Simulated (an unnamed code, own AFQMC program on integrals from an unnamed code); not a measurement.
# AlPH (doublet): quantum Monte Carlo beside coupled cluster at angle P2–Al1–H3 = 124.8°, cc-pVDZ, part 2 of 2

unnamed code, Gaussian basis, and an in-house AFQMC program on its integrals; all values are calculated; cc-pVDZ, frozen cores.

## (10) Phaseless AFQMC, CISD trial on UHF

It reads the integrals that the CCSD(T) run on this determinant wrote.

Command:

```
$ afqmc ham --method phaseless --trial cisd --walkers 60 --populations 1 --least-time 40 --time-step 0.005 --steps-per-block 50 --equilibration-blocks 28 --max-blocks 300 --target-error 0.00036 --factor-cut 1e-05 --start spin_pure --seed 200 --release-times 0.24,0.51,0.99,1.62,2.4 --release-step 0.03 --release-every 4 --taylor-order 6
```

Standard output:

```text
orbitals 31  electrons 5 4  factors 227 of 416
reference energy -583.15841226 Eh
CCSD correlation -0.18458910 Eh in 17 cycles, weight of the determinant in the CISD state 0.8426
energy of the start -583.340729 Eh
 block  time / (1/Eh)  mean weight  energy / Eh
     1     0.250  1.0008  -583.339307
     2     0.500  1.0008  -583.340007
     3     0.750  0.9996  -583.340415
     4     1.000  1.0008  -583.340990
     5     1.250  1.0013  -583.344951
     6     1.500  1.0011  -583.349020
     7     1.750  1.0008  -583.349231
     8     2.000  0.9996  -583.351329
     9     2.250  0.9997  -583.351261
    10     2.500  1.0009  -583.350683
    17     4.250  0.9995  -583.354053
    25     6.250  0.9992  -583.348066
    33     8.250  1.0016  -583.353601
    41    10.250  0.9995  -583.365593
    49    12.250  0.9994  -583.357146
    57    14.250  0.9995  -583.364184
    65    16.250  0.9994  -583.349685
    73    18.250  0.9999  -583.350448
    81    20.250  0.9998  -583.352300
    89    22.250  0.9985  -583.353788
    97    24.250  1.0004  -583.345288
   105    26.250  1.0013  -583.350660
   113    28.250  1.0011  -583.363799
   121    30.250  1.0009  -583.352413
   129    32.250  0.9998  -583.351764
   137    34.250  1.0018  -583.345641
   145    36.250  0.9991  -583.343549
   153    38.250  1.0000  -583.347686
   161    40.250  0.9987  -583.349341
   169    42.250  1.0009  -583.347003
   177    44.250  0.9996  -583.351393
   185    46.250  0.9988  -583.348181
   193    48.250  1.0008  -583.347327
   201    50.250  1.0013  -583.342708
   209    52.250  1.0010  -583.357574
   217    54.250  0.9995  -583.347397
   225    56.250  1.0014  -583.354636
   233    58.250  1.0024  -583.347193
   241    60.250  1.0008  -583.351221
   249    62.250  0.9992  -583.348005
   257    64.250  1.0017  -583.352731
   265    66.250  0.9993  -583.358300
   273    68.250  1.0002  -583.356707
   281    70.250  1.0003  -583.348228
   289    72.250  0.9996  -583.352171
   297    74.250  0.9990  -583.347063
   305    76.250  1.0004  -583.349223
   313    78.250  0.9992  -583.358063
   321    80.250  0.9999  -583.355149
blocks merged  error / Eh  count
     1  0.000287  300
     2  0.000371  150
     4  0.000479  75
     8  0.000558  37
    16  0.000677  18
    32  0.000884  9
released: time / (1/Eh)  energy / Eh  error  mean overlap
  0.24  -583.352918  0.000749  1.0039
  0.51  -583.352543  0.000620  1.0233
  0.99  -583.354674  0.000501  1.0099
  1.62  -583.354601  0.000587  1.0112
  2.40  -583.354767  0.000813  1.0118
energy -583.352196 +/- 0.000677 Eh
```

Hardware: 1 thread of AMD EPYC, shared host.

Energy -15873.8219 ± 0.0184 eV. Caveats: constraint bias not in the error; error above the target. The error still grows with block length (0.0152 to 0.0241 eV), so the bar may be too small.

## (11) Phaseless AFQMC, single-determinant trial on UHF

It reads the integrals that the CCSD(T) run on this determinant wrote.

Command:

```
$ afqmc ham --method phaseless --trial hf --walkers 120 --populations 1 --least-time 40 --time-step 0.005 --steps-per-block 20 --equilibration-blocks 112 --max-blocks 600 --target-error 0.00108 --factor-cut 1e-05 --start spin_pure --seed 6435 --taylor-order 6
```

Standard output:

```text
orbitals 31  electrons 5 4  factors 227 of 416
reference energy -583.15841226 Eh
CCSD correlation -0.18458910 Eh in 17 cycles, weight of the determinant in the CISD state 0.8426
energy of the start -583.159484 Eh
 block  time / (1/Eh)  mean weight  energy / Eh
     1     0.100  1.0023  -583.185101
     2     0.200  1.0014  -583.204223
     3     0.300  1.0002  -583.222633
     4     0.400  1.0018  -583.238897
     5     0.500  1.0001  -583.243761
     6     0.600  1.0007  -583.255807
     7     0.700  1.0003  -583.264890
     8     0.800  1.0018  -583.275111
     9     0.900  1.0005  -583.288421
    10     1.000  1.0008  -583.296530
    18     1.800  0.9986  -583.335674
    35     3.500  1.0002  -583.345357
    52     5.200  1.0011  -583.352409
    69     6.900  1.0005  -583.339951
    86     8.600  0.9997  -583.352515
   103    10.300  0.9998  -583.353527
   120    12.000  1.0009  -583.323361
   137    13.700  0.9997  -583.352274
   154    15.400  1.0009  -583.355308
   171    17.100  0.9994  -583.336659
   188    18.800  0.9997  -583.347859
   205    20.500  1.0004  -583.341648
   222    22.200  1.0007  -583.360878
   239    23.900  1.0008  -583.361390
   256    25.600  1.0007  -583.334234
   273    27.300  0.9985  -583.356986
   290    29.000  1.0012  -583.361557
   307    30.700  0.9995  -583.349444
   324    32.400  0.9945  -583.321947
   341    34.100  0.9998  -583.362191
   358    35.800  0.9998  -583.356827
   375    37.500  1.0015  -583.348524
   392    39.200  1.0006  -583.345614
   409    40.900  1.0015  -583.339972
   426    42.600  0.9996  -583.344896
   443    44.300  0.9993  -583.364435
   460    46.000  1.0010  -583.373503
   477    47.700  1.0004  -583.348336
   494    49.400  0.9997  -583.341535
   511    51.100  1.0010  -583.366189
   528    52.800  0.9977  -583.346548
   545    54.500  1.0013  -583.357886
   562    56.200  1.0001  -583.339503
   579    57.900  1.0011  -583.362883
   596    59.600  1.0002  -583.361825
   613    61.300  1.0008  -583.374260
   630    63.000  0.9993  -583.356976
   647    64.700  0.9994  -583.334132
   664    66.400  0.9994  -583.366051
   681    68.100  0.9999  -583.361712
   698    69.800  1.0002  -583.335261
blocks merged  error / Eh  count
     1  0.000668  600
     2  0.000888  300
     4  0.001156  150
     8  0.001476  75
    16  0.001834  37
    32  0.002021  18
    64  0.002306  9
energy -583.354457 +/- 0.002021 Eh
```

Energy -15873.8834 ± 0.0550 eV. Caveats: constraint bias not in the error; error above the target.

## (12) Free-projection AFQMC, CISD trial on UHF

It reads the integrals that the CCSD(T) run on this determinant wrote.

Command:

```
$ afqmc ham --method free --trial cisd --walkers 60 --time-step 0.03 --max-blocks 80 --target-error 0.00036 --factor-cut 1e-05 --seed 1041 --times 0,0.3,0.6,1.2,1.8,2.4,3.6,4.8,6 --taylor-order 8
```

Standard output:

```text
orbitals 31  electrons 5 4  factors 227 of 416
reference energy -583.15841226 Eh
CCSD correlation -0.18458910 Eh in 17 cycles, weight of the determinant in the CISD state 0.8426
repeat  energy at the last time / Eh  error
    10  -583.359931  0.004022
    20  -583.356621  0.002129
    30  -583.356855  0.001737
    40  -583.356424  0.001431
    50  -583.356033  0.001317
    60  -583.355912  0.001155
    70  -583.356124  0.001030
    80  -583.355512  0.000967
time / (1/Eh)  energy / Eh  error  mean overlap
  0.00  -583.343239  0.000177  1.1887
  0.30  -583.347104  0.000212  1.2002
  0.60  -583.349598  0.000257  1.2041
  1.20  -583.352173  0.000269  1.1985
  1.80  -583.353468  0.000359  1.1950
  2.40  -583.353823  0.000451  1.2019
  3.60  -583.353813  0.000574  1.2394
  4.80  -583.355467  0.000782  1.2107
  6.00  -583.355512  0.000967  1.2191
energy -583.355512 +/- 0.000967 Eh
```

Hardware: 1 thread of AMD EPYC, shared host.

Energy -15873.9122 ± 0.0263 eV. Caveats: remainder of the start not in the error; error above the target.

## (13) Phaseless AFQMC, CID trial on UHF (settings varied)

It reads the integrals that the CCSD(T) run on this determinant wrote.

Command:

```
$ afqmc ham --method phaseless --trial cid --walkers 10 --populations 1 --least-time 40 --time-step 0.01 --steps-per-block 25 --equilibration-blocks 24 --max-blocks 240 --target-error 0.00072 --factor-cut 1e-05 --start determinant --seed 7730 --release-times 0.5,1,2 --release-step 0.02 --release-every 4 --taylor-order 4
```

Standard output:

```text
orbitals 31  electrons 5 4  factors 227 of 416
reference energy -583.15841226 Eh
CCSD correlation -0.18458910 Eh in 17 cycles, weight of the determinant in the CISD state 0.8426
energy of the start -583.343035 Eh
 block  time / (1/Eh)  mean weight  energy / Eh
     1     0.250  0.9960  -583.340417
     2     0.500  0.9940  -583.340308
     3     0.750  1.0028  -583.341347
     4     1.000  0.9962  -583.342437
     5     1.250  0.9993  -583.342240
     6     1.500  1.0075  -583.343073
     7     1.750  0.9963  -583.350524
     8     2.000  1.0021  -583.349579
     9     2.250  0.9964  -583.349995
    10     2.500  1.0028  -583.344262
    13     3.250  0.9891  -583.342974
    19     4.750  1.0019  -583.348472
    25     6.250  1.0020  -583.347246
    31     7.750  1.0039  -583.352149
    37     9.250  0.9990  -583.343971
    43    10.750  0.9962  -583.347868
    49    12.250  0.9953  -583.344784
    55    13.750  1.0028  -583.367667
    61    15.250  1.0014  -583.339910
    67    16.750  1.0023  -583.341409
    73    18.250  0.9997  -583.346471
    79    19.750  1.0073  -583.340170
    85    21.250  1.0072  -583.371397
    91    22.750  0.9948  -583.355983
    97    24.250  1.0015  -583.379698
   103    25.750  0.9957  -583.376086
   109    27.250  0.9985  -583.356577
   115    28.750  1.0012  -583.336371
   121    30.250  0.9963  -583.341537
   127    31.750  0.9993  -583.349303
   133    33.250  0.9967  -583.363305
   139    34.750  0.9997  -583.353065
   145    36.250  1.0044  -583.345067
   151    37.750  1.0060  -583.351888
   157    39.250  0.9947  -583.358704
   163    40.750  0.9967  -583.355577
   169    42.250  1.0036  -583.342897
   175    43.750  1.0028  -583.384926
   181    45.250  0.9935  -583.367347
   187    46.750  0.9978  -583.348926
   193    48.250  1.0041  -583.353646
   199    49.750  1.0008  -583.353870
   205    51.250  0.9955  -583.367530
   211    52.750  0.9972  -583.363868
   217    54.250  1.0070  -583.353416
   223    55.750  1.0028  -583.359653
   229    57.250  1.0030  -583.349938
   235    58.750  0.9991  -583.379448
   241    60.250  0.9996  -583.359383
   247    61.750  1.0044  -583.348708
   253    63.250  1.0030  -583.357015
   259    64.750  1.0011  -583.343042
blocks merged  error / Eh  count
     1  0.000685  240
     2  0.000871  120
     4  0.001094  60
     8  0.001309  30
    16  0.001460  15
released: time / (1/Eh)  energy / Eh  error  mean overlap
  0.50  -583.354377  0.001384  1.0053
  1.00  -583.356343  0.001454  0.9960
  2.00  -583.356169  0.002212  1.0591
energy -583.355363 +/- 0.001309 Eh
```

Energy -15873.9081 ± 0.0356 eV. Caveats: constraint bias not in the error; error above the target.

## (14) All levels side by side

On the UHF determinant, counted from CCSDT(Q) (a yardstick, not exact):

| level | energy (eV) | from CCSDT(Q) (meV) | statistical error (meV) |
| --- | --- | --- | --- |
| HF | -15868.5488 | +5354.4 |  |
| MP2 | -15872.7481 | +1155.1 |  |
| CCSD | -15873.5717 | +331.5 |  |
| CCSD(T) | -15873.8251 | +78.2 |  |
| CCSDT(Q) | -15873.9032 | 0.0 |  |
| Phaseless AFQMC, CISD trial, step 0.005, 60 walkers | -15873.8219 | +81.3 | 18.4 |
| Phaseless AFQMC, single-determinant trial, step 0.005, 120 walkers | -15873.8834 | +19.8 | 55.0 |
| Free-projection AFQMC, CISD trial, step 0.03, 60 walkers | -15873.9122 | -8.9 | 26.3 |
| Phaseless AFQMC, CID trial, step 0.01, 10 walkers | -15873.9081 | -4.9 | 35.6 |

The functionals' totals stand on their own zeros and serve differences with other points: PBE -15891.355 eV; r2SCAN -15897.896 eV; PBE0 -15892.723 eV; B3LYP -15900.446 eV; wB97M-V -15898.226 eV; B2PLYP -15892.401 eV.

## (15) Results

What follows sums up all 2 parts.

| quantity | value |
| --- | --- |
| CCSD(T) on UHF from CCSDT(Q) | +78.2 meV |
| Phaseless AFQMC, CISD trial on UHF from CCSDT(Q) | +81.3 ± 18.4 meV |
| Phaseless AFQMC, single-determinant trial on UHF from CCSDT(Q) | +19.8 ± 55.0 meV |
| Free-projection AFQMC, CISD trial on UHF from CCSDT(Q) | -8.9 ± 26.3 meV |

What this shows: On UHF the phaseless walk with the CISD trial lies +81.3 meV from CCSDT(Q), 4 times its error bar. Free projection has no constraint; at the last time it gives -8.9 ± 26.3 meV, and from a start that isn't spin pure other spins can mix in. Error bars are statistical and leave out the constraint, the time step and what remains of the start.
